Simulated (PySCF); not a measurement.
Here is a job for PySCF.
```python
from pyscf import gto, scf, mp

mol = gto.M(
    atom='''
Cl    0.00000000    0.00000000    0.00000000
''',
    basis='cc-pvdz',
    charge=1,
    spin=4,
    verbose=4,
)

mf = scf.UHF(mol)
mf.kernel()

pt = mp.MP2(mf)
pt.kernel()
print('E(MP2) = %.10f' % pt.e_tot)
mf.analyze()
```

Question: What does this run give for the SCF-reference HOMO energy, MP2 correlation energy, number of basis functions, total energy, SCF-reference <S^2>?

Answer: 
The SCF-reference HOMO energy is -0.79 eV, the MP2 correlation energy is -0.0828 Eh and the number of basis functions comes out as 18. The total energy is -458.3146 Eh and the SCF-reference <S^2> is 6.001.

These values belong to an excited state of Cl⁺: the quintet set by `spin=4` has one electron promoted from 3p to 4p, while the ground state is a triplet. The SCF solution isn't shown to be the lowest quintet either, and cc-pVDZ has no diffuse functions to describe the promoted electron well.
